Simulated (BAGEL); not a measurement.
**doublet [C5H8]+: levels of theory compared**

We compute a comparison of 3 runs (UHF/STO-3G, ROHF/cc-pVDZ, UHF/cc-pVDZ) of doublet [C5H8]+. 

The results are computed with BAGEL 1.2.2.

2 further runs of the same task are left out: 2 that didn't finish. Runs told in other sessions of the task aren't counted.

### 1 The molecule

The species is [C5H8]+ (13 atoms), meant as a doublet with charge +1. As SMILES of the parent species, `C1CC12CC2`. The shape is that of a PBE0-D4/def2-TZVP optimisation. That shape belongs to the parent species and isn't relaxed for this state.

Bond lengths: C1–C2 1.518 Å, C1–C3 1.473 Å, C2–C3 1.473 Å, C3–C4 1.473 Å, C3–C5 1.473 Å, C4–C5 1.518 Å, C1–H6 1.084 Å, C1–H7 1.084 Å, C2–H8 1.084 Å, C2–H9 1.084 Å, C4–H10 1.084 Å, C4–H11 1.084 Å, C5–H12 1.084 Å, C5–H13 1.084 Å. Some angles: C1–C2–C3 59.0°, C2–C1–C3 59.0°, C1–C3–C2 62.0°, C1–C3–C4 137.3°, C1–C3–C5 137.3°, C2–C3–C4 137.3°, C2–C3–C5 137.3°, C4–C3–C5 62.0°, C3–C4–C5 59.0°, C3–C5–C4 59.0°.

### 2 The energy at UHF/STO-3G (density fitting with cc-pvqz-jkfit) (run 1)

hf.json

```json
{ "bagel" : [

{
  "title" : "molecule",
  "basis" : "sto-3g",
  "df_basis" : "cc-pvqz-jkfit",
  "angstrom" : "true",
  "geometry" : [
    { "atom" : "C", "xyz" : [   -0.628060,    0.286420,    1.300910 ] },
    { "atom" : "C", "xyz" : [   -1.017930,   -0.940960,    0.497180 ] },
    { "atom" : "C", "xyz" : [    0.000000,    0.000020,    0.000010 ] },
    { "atom" : "C", "xyz" : [    1.364390,   -0.073670,   -0.549380 ] },
    { "atom" : "C", "xyz" : [    0.281610,    0.728210,   -1.248690 ] },
    { "atom" : "H", "xyz" : [   -0.044530,    0.131660,    2.201560 ] },
    { "atom" : "H", "xyz" : [   -1.346770,    1.096080,    1.360470 ] },
    { "atom" : "H", "xyz" : [   -1.994280,   -0.942410,    0.025600 ] },
    { "atom" : "H", "xyz" : [   -0.692030,   -1.906820,    0.866690 ] },
    { "atom" : "H", "xyz" : [    1.684080,   -0.998620,   -1.016190 ] },
    { "atom" : "H", "xyz" : [    2.153040,    0.477550,   -0.049550 ] },
    { "atom" : "H", "xyz" : [   -0.114270,    0.333180,   -2.177600 ] },
    { "atom" : "H", "xyz" : [    0.354750,    1.809360,   -1.211000 ] }
  ]
},
{ "title" : "uhf", "charge" : 1, "nopen" : 1 },
{ "title" : "print", "file" : "orbitals.molden", "orbitals" : "true" }

]}
```

On the command line:

```sh
$ BAGEL_NUM_THREADS=1 BAGEL hf.json > hf.out
```

What it wrote:

```text
* using 1 threads per process

  ===============================================================
  ===============================================================

  *** Geometry ***

  { "atom" : "C", "xyz" : [     -1.186861,      0.541255,      2.458364 ] },
  { "atom" : "C", "xyz" : [     -1.923609,     -1.778157,      0.939534 ] },
  { "atom" : "C", "xyz" : [      0.000000,      0.000038,      0.000019 ] },
[... 9 lines of this table left out ...]
  { "atom" : "H", "xyz" : [      0.670380,      3.419195,     -2.288458 ] },

  Number of auxiliary basis functions:      938

  Since a DF basis is specified, we compute 2- and 3-index integrals:
    o Being stored without compression. Storage requirement is 0.008 GB

  Number of basis functions:       33
  Number of electrons      :       38

    * METHOD: MOLECULE                             1.04

  *** Open-shell HF ***

  === Nuclear Repulsion ===
   171.2821780888

      * DIIS with orbital gradients will be used.

  === UHF iteration (sto-3g) ===
      0       -191.21182293          0.02435100           0.12
      1       -191.28163818          0.00473861           0.12
      2       -191.28539794          0.00121379           0.11
[... 24 lines of this table left out ...]
     27       -191.28674929          0.00000001           0.12
    * SCF iteration converged.

    * S^2 (UHF) is 0.7858

    * Permanent dipole moment:
           (   -0.000664,    -0.000228,     0.000640) a.u.

    * METHOD: UHF                                  3.48

    * METHOD: PRINT                                0.00

  ===============================================================
```

Wall time 4.8 s (1 thread of Arm Neoverse V1, shared host); peak memory 0.092 GiB.

### 3 A single-point energy at ROHF/cc-pVDZ (density fitting with cc-pvqz-jkfit) (run 2)

input.json

```json
{ "bagel" : [

{
  "title" : "molecule",
  "basis" : "cc-pvdz.json",
  "df_basis" : "cc-pvqz-jkfit",
  "angstrom" : "true",
  "geometry" : [
    { "atom" : "C", "xyz" : [      -0.628060,       0.286420,       1.300910 ] },
    { "atom" : "C", "xyz" : [      -1.017930,      -0.940960,       0.497180 ] },
    { "atom" : "C", "xyz" : [       0.000000,       0.000020,       0.000010 ] },
    { "atom" : "C", "xyz" : [       1.364390,      -0.073670,      -0.549380 ] },
    { "atom" : "C", "xyz" : [       0.281610,       0.728210,      -1.248690 ] },
    { "atom" : "H", "xyz" : [      -0.044530,       0.131660,       2.201560 ] },
    { "atom" : "H", "xyz" : [      -1.346770,       1.096080,       1.360470 ] },
    { "atom" : "H", "xyz" : [      -1.994280,      -0.942410,       0.025600 ] },
    { "atom" : "H", "xyz" : [      -0.692030,      -1.906820,       0.866690 ] },
    { "atom" : "H", "xyz" : [       1.684080,      -0.998620,      -1.016190 ] },
    { "atom" : "H", "xyz" : [       2.153040,       0.477550,      -0.049550 ] },
    { "atom" : "H", "xyz" : [      -0.114270,       0.333180,      -2.177600 ] },
    { "atom" : "H", "xyz" : [       0.354750,       1.809360,      -1.211000 ] }
  ]
},

{
  "title" : "rohf",
  "charge" : 1,
  "nopen" : 1
},

{
  "title" : "print",
  "file" : "orbitals.molden",
  "orbitals" : "true"
}

]}
```

The basis set cc-pVDZ is read from a file made from the Basis Set Exchange's data (not shown).

On the command line:

```sh
$ BAGEL_NUM_THREADS=1 BAGEL input.json > input.out
```

What it wrote:

```text
* using 1 threads per process

  ===============================================================
  ===============================================================

  *** Geometry ***

  { "atom" : "C", "xyz" : [     -1.186861,      0.541255,      2.458364 ] },
  { "atom" : "C", "xyz" : [     -1.923609,     -1.778157,      0.939534 ] },
  { "atom" : "C", "xyz" : [      0.000000,      0.000038,      0.000019 ] },
[... 9 lines of this table left out ...]
  { "atom" : "H", "xyz" : [      0.670380,      3.419195,     -2.288458 ] },

  Number of auxiliary basis functions:      938

  Since a DF basis is specified, we compute 2- and 3-index integrals:
    o Being stored without compression. Storage requirement is 0.091 GB

  Number of basis functions:      110
  Number of electrons      :       38

    * METHOD: MOLECULE                             1.24

  *** Open-shell HF ***

  === Nuclear Repulsion ===
   171.2821780888

      * DIIS with orbital gradients will be used.

  === ROHF iteration (cc-pvdz.json) ===
      0       -193.43337262          0.01966406           0.49
      1       -193.55830343          0.00659862           0.49
      2       -193.56993720          0.00228162           0.46
[... 30 lines of this table left out ...]
     33       -193.57248512          0.00000001           0.44
    * SCF iteration converged.

    * S^2 (ROHF) is 0.7500

    * Permanent dipole moment:
           (    0.000046,    -0.000122,     0.000017) a.u.

    * METHOD: ROHF                                15.89

    * METHOD: PRINT                                0.03

  ===============================================================
```

It took 17 s on 1 thread of Arm Neoverse V1, shared host; peak memory 0.26 GiB.

### 4 The energy at UHF/cc-pVDZ (density fitting with cc-pvqz-jkfit) (run 3)

input.json

```json
{ "bagel" : [

{
  "title" : "molecule",
  "basis" : "cc-pvdz.json",
  "df_basis" : "cc-pvqz-jkfit",
  "angstrom" : true,
  "geometry" : [
    { "atom" : "C", "xyz" : [   -0.628060,    0.286420,    1.300910 ] },
    { "atom" : "C", "xyz" : [   -1.017930,   -0.940960,    0.497180 ] },
    { "atom" : "C", "xyz" : [    0.000000,    0.000020,    0.000010 ] },
    { "atom" : "C", "xyz" : [    1.364390,   -0.073670,   -0.549380 ] },
    { "atom" : "C", "xyz" : [    0.281610,    0.728210,   -1.248690 ] },
    { "atom" : "H", "xyz" : [   -0.044530,    0.131660,    2.201560 ] },
    { "atom" : "H", "xyz" : [   -1.346770,    1.096080,    1.360470 ] },
    { "atom" : "H", "xyz" : [   -1.994280,   -0.942410,    0.025600 ] },
    { "atom" : "H", "xyz" : [   -0.692030,   -1.906820,    0.866690 ] },
    { "atom" : "H", "xyz" : [    1.684080,   -0.998620,   -1.016190 ] },
    { "atom" : "H", "xyz" : [    2.153040,    0.477550,   -0.049550 ] },
    { "atom" : "H", "xyz" : [   -0.114270,    0.333180,   -2.177600 ] },
    { "atom" : "H", "xyz" : [    0.354750,    1.809360,   -1.211000 ] }
  ]
},
{
  "title" : "uhf",
  "charge" : 1,
  "nopen" : 1
},
{
  "title" : "print",
  "file" : "orbitals.molden",
  "orbitals" : true
}

]}
```

The basis set cc-pVDZ is read from a file made from the Basis Set Exchange's data (not shown).

On the command line:

```sh
$ BAGEL_NUM_THREADS=1 BAGEL input.json > input.out
```

What it wrote:

```text
* using 1 threads per process

  ===============================================================
  ===============================================================

  *** Geometry ***

  { "atom" : "C", "xyz" : [     -1.186861,      0.541255,      2.458364 ] },
  { "atom" : "C", "xyz" : [     -1.923609,     -1.778157,      0.939534 ] },
  { "atom" : "C", "xyz" : [      0.000000,      0.000038,      0.000019 ] },
[... 9 lines of this table left out ...]
  { "atom" : "H", "xyz" : [      0.670380,      3.419195,     -2.288458 ] },

  Number of auxiliary basis functions:      938

  Since a DF basis is specified, we compute 2- and 3-index integrals:
    o Being stored without compression. Storage requirement is 0.091 GB

  Number of basis functions:      110
  Number of electrons      :       38

    * METHOD: MOLECULE                             1.28

  *** Open-shell HF ***

  === Nuclear Repulsion ===
   171.2821780888

      * DIIS with orbital gradients will be used.

  === UHF iteration (cc-pvdz.json) ===
      0       -193.43337262          0.01966406           0.43
      1       -193.56282208          0.00656752           0.45
      2       -193.57497895          0.00222488           0.48
[... 33 lines of this table left out ...]
     36       -193.57733032          0.00000001           0.45
    * SCF iteration converged.

    * S^2 (UHF) is 0.7640

    * Permanent dipole moment:
           (    0.000015,    -0.000017,     0.000020) a.u.

    * METHOD: UHF                                 16.84

    * METHOD: PRINT                                0.03

  ===============================================================
```

It took 18 s on 1 thread of Arm Neoverse V1, shared host; peak memory 0.26 GiB.

### 5 Overview of the runs

| run | level | energy (Eh) | ⟨S²⟩ | wall time |
| --- | --- | --- | --- | --- |
| 1 | UHF/STO-3G (density fitting with cc-pvqz-jkfit) | -191.286749 | 0.786 | 4.8 s |
| 2 | ROHF/cc-pVDZ (density fitting with cc-pvqz-jkfit) | -193.572485 | 0.750 | 17 s |
| 3 | UHF/cc-pVDZ (density fitting with cc-pvqz-jkfit) | -193.577330 | 0.764 | 18 s |

### 6 Summary of results

| quantity | value |
| --- | --- |
| run 3: total energy | -193.57733 Eh |
| run 3: ⟨S²⟩ | 0.764 |

What this shows: In run 1 the basis is minimal, so the values are rough. All runs together took 41 s, the longest 18 s.
